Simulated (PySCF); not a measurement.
Someone meant to run PySCF with CASSCF(7,8)/cc-pVDZ on CHF₃, charge -1, doublet, at the geometry of the source list (a state made from the parent by changing its charge; the spin is typed, not shown lowest) (a gas-phase anion, which may not be bound at this level).

The PySCF input:
```python
from pyscf import gto, scf, mcscf
import numpy

mol = gto.M(
    atom='''
F     1.08480000   -0.63670000   -0.36260000
C    -0.00130000    0.00550000    0.05820000
F    -1.06950000   -0.66680000   -0.35070000
F    -0.02030000    1.20710000   -0.50350000
H     0.00620000    0.09090000    1.15860000
''',
    basis='cc-pvdz',
    charge=-1,
    spin=1,
    verbose=4,
)

mf = scf.ROHF(mol)
mf.kernel()
mc = mcscf.CASSCF(mf, 8, 7)
mc.fix_spin_(ss=0.75)
mc.max_cycle_macro = 1
mc.kernel()
occ = numpy.linalg.eigvalsh(mc.fcisolver.make_rdm1(mc.ci, mc.ncas, mc.nelecas))[::-1]
ss = mc.fcisolver.spin_square(mc.ci, mc.ncas, mc.nelecas)[0]
print('natural occupations', occ.round(4), ' <S^2>', round(ss, 4))
```

Output, abridged:

```
max_cycle_macro = 1
max_cycle_micro = 4
conv_tol = 1e-07
conv_tol_grad = None
orbital rotation max_stepsize = 0.02
orbital rotation threshold for CI restart = 0.01
augmented hessian ah_max_cycle = 30
augmented hessian ah_conv_tol = 1e-12
augmented hessian ah_linear dependence = 1e-14
augmented hessian ah_level shift = 1e-08
augmented hessian ah_start_tol = 2.5
augmented hessian ah_start_cycle = 3
augmented hessian ah_grad_trust_region = 3
kf_trust_region = 3
kf_interval = 4
ci_response_space = 4
ci_grad_trust_region = 3
with_dep4 0
natorb = False
canonicalization = True
sorting_mo_energy = False
ao2mo_level = 2
internal_rotation = False
******** <class 'pyscf.fci.addons.SpinPenaltyFCISolver'> ********
max. cycles = 50
conv_tol = 1e-08
davidson only = True
linear dependence = 1e-12
level shift = 0.001
max iter space = 12
nroots = 1
pspace_size = 400
spin = None
CASCI E = -336.617980094723  S^2 = 0.7500000
Set conv_tol_grad to 0.000316228
macro iter   1 ( 12 JK    3 micro), CASSCF E = -336.624270018187  dE = -6.28992346e-03  S^2 = 0.7500000
               |grad[o]|=0.013  |grad[c]|=0.0303  |ddm|=0.0736  |maxRot[o]|=0.146
1-step CASSCF not converged,   1 macro ( 12 JK   3 micro) steps
CASSCF canonicalization
Density matrix diagonal elements [1.99342668e+00 1.99685311e+00 1.99527855e+00 1.00000769e+00
 3.85650629e-03 3.62637169e-03 5.37715727e-03 1.57393805e-03]
CASSCF energy = -336.624270018187
CASCI E = -336.624270018187  E(CI) = -10.0456680571440  S^2 = 0.7500000
natural occupations [1.9969e+00 1.9959e+00 1.9929e+00 1.0000e+00 7.4000e-03 3.6000e-03
 2.8000e-03 5.0000e-04]  <S^2> 0.75
```

Q: Find the mistake and give the fix.

A: max_cycle_macro is too small. The run doesn't converge: `1-step CASSCF not converged,   1 macro ( 12 JK   3 micro) steps`. Mend: leave the default.
```diff
 mc.fix_spin_(ss=0.75)
-mc.max_cycle_macro = 1
 mc.kernel()
```
The mended run converges to -336.70875 Eh.
